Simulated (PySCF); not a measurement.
Ranking problems on computed properties.

Species are written as SMILES; each is one conformer at its optimised geometry, gas phase, non-relativistic unless stated. Electronic properties by PySCF.

The conformers computed, where there is a choice (atom-mapped SMILES and torsion angles):
- `[CH:1]#[C:2][CH2:3][C@:4]([F:5])([CH2:6][CH3:7])[SiH2:8][CH3:9]`: C2–C3–C4–F5 -174°, C3–C4–C6–C7 180°, C3–C4–Si8–C9 -144°
- `[CH2:1]=[CH:2][CH2:3][NH:4][N:5]([CH3:6])[CH:7]=[CH2:8]`: C1–C2–C3–N4 -133°, C2–C3–N4–N5 -178°, C3–N4–N5–C6 121°, N4–N5–C7–C8 11°
- `[CH3:1][C:2](=[O:3])[O:4][Si@@H:5]([PH2:6])[SiH:7]([CH3:8])[CH3:9]`: C1–C2–O4–Si5 -177°, C2–O4–Si5–P6 180°, O4–Si5–Si7–C8 -21°, H–P6–Si5–O4 91°, H–P6–Si5–O4 -176°
- `[CH:1]#[C:2][P@H:3](=[S:4])[CH2:5][CH2:6][C:7]([F:8])([F:9])[F:10]`: C2–P3–C5–C6 167°, P3–C5–C6–C7 72°, C5–C6–C7–F8 -54°
- `[CH3:1][C:2](=[O:3])[c:4]1[cH:5][cH:6][c:7]([SH:8])[cH:9][cH:10]1`: C1–C2–C4–C5 2°, H–S8–C7–C6 180°
- `[O:1]=[N:2][O:3][OH:4]`: O1–N2–O3–O4 0°, H–O4–O3–N2 0°
- `[CH3:1][CH:2]([CH3:3])[CH2:4][P:5]([CH3:6])[CH2:7][SiH3:8]`: C1–C2–C4–P5 174°, C2–C4–P5–C6 -173°, C4–P5–C7–Si8 -39°
- `[CH2:1]=[CH:2][CH2:3][N:4]([NH2:5])[CH:6]1[CH2:7][CH2:8]1`: C1–C2–C3–N4 137°, C2–C3–N4–N5 65°, C3–N4–C6–C7 152°, H–N5–N4–C3 78°, H–N5–N4–C3 -163°
- `[CH2:1]=[CH:2][CH2:3][NH:4][NH:5][CH:6]1[CH2:7][CH2:8]1`: C1–C2–C3–N4 7°, C2–C3–N4–N5 -171°, C3–N4–N5–C6 -87°, N4–N5–C6–C7 -146°

The conformers of `O[C@]1(C(F)F)CCC(=S)C1` and `C[C@@]1(C(F)(F)F)CN[SiH2]N1` aren't listed.

(1) Rank by HOMO energy, lowest first (PBE0/pcSseg-1 at GFN2-xTB geometries).
A. `CC(=O)c1ccc(S)cc1`
B. `C=CCNN(C)C=C`
C. `CC(=O)O[Si@@H](P)[SiH](C)C`
D. `O=NOO`
E. `C#C[P@H](=S)CCC(F)(F)F`
F. `C#CC[C@](F)(CC)[SiH2]C`
G. `O[C@]1(C(F)F)CCC(=S)C1`
H. `C(CCl)#C`

(2) By how much do the two ends of that ranking differ?

(3) Rank by smallest rotational constant, lowest first (GFN2-xTB).
A. `C#CCCl`
B. `N(N)(CC=C)C1CC1`
C. `C=CN(NCC=C)C`
D. `CC(C)CP(C)C[SiH3]`
E. `C=CCNNC1CC1`
F. `O=NOO`

(4) Rank by HOMO–LUMO gap, lowest first (PBE0/pcSseg-1 at GFN2-xTB geometries).
A. `C#C[P@H](=S)CCC(F)(F)F`
B. `C#CC[C@](F)(CC)[SiH2]C`
C. `C[C@@]1(C(F)(F)F)CN[SiH2]N1`
D. `O[C@]1(C(F)F)CCC(=S)C1`

(5) By how much do the two ends of that ranking differ?

(6) Rank by dipole moment, lowest first (PBE0/pcSseg-1 at GFN2-xTB geometries).
A. `O=NOO`
B. `CC(=O)O[Si@@H](P)[SiH](C)C`
C. `C=CCNN(C)C=C`
D. `C#C[P@H](=S)CCC(F)(F)F`
E. `CC(=O)c1ccc(S)cc1`
F. `C#CCCl`

Results:

(1) D (-8.89 eV), H (-8.24 eV), F (-7.84 eV), C (-7.23 eV), E (-6.99 eV), A (-6.74 eV), G (-6.39 eV), B (-5.69 eV).

(2) By 3.20 eV, between `C=CCNN(C)C=C` and `O=NOO`.

(3) D (0.718 GHz), E (0.825 GHz), C (0.902 GHz), B (0.987 GHz), A (2.849 GHz), F (5.748 GHz).

(4) D (4.29 eV), A (6.19 eV), C (7.19 eV), B (8.50 eV).

(5) By 4.21 eV, between `C#CC[C@](F)(CC)[SiH2]C` and `O[C@]1(C(F)F)CCC(=S)C1`.

(6) C (0.62 D), A (0.89 D), B (1.06 D), F (1.83 D), E (2.19 D), D (4.35 D).

Timing: 12 timed runs behind this (PBE0/pcSseg-1 NMR shielding; inputs of 5 to 25 atoms) took 2.5 s to 2.3 min of wall time each (median 46 s), on one thread of various Arm Neoverse and Intel Xeon processors (where recorded). Some hosts were shared with other jobs, which can slow a run.
